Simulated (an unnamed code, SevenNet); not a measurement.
For chalcopyrite AgInS₂, the machine-learned potential SevenNet-0 (trained on PBE and PBE+U data) gives:

| Item | Value |
|---|---|
| equilibrium lattice constant a | 5.942 Å |
| lattice parameter c | 11.493 Å |

What does r²SCAN+rVV10 (unnamed code, plane waves, PAW) give for the same quantities?


- lattice constant a: 5.867 Å (falls by 1.3 %)
- lattice parameter c: 11.266 Å (falls by 2.0 %)

Changes are worked out from the printed values.

Unless a cell is named, each level is at its own relaxed cell (SevenNet-0 25.36, r²SCAN+rVV10 24.24 Å³/atom).

Caveats: the relaxation could not lower the start's symmetry, so the cell can be a saddle point above a distorted one (SevenNet-0). The unnamed code's density-functional and Hartree–Fock values are scalar-relativistic unless marked +SOC, with PAW data made under PBE.
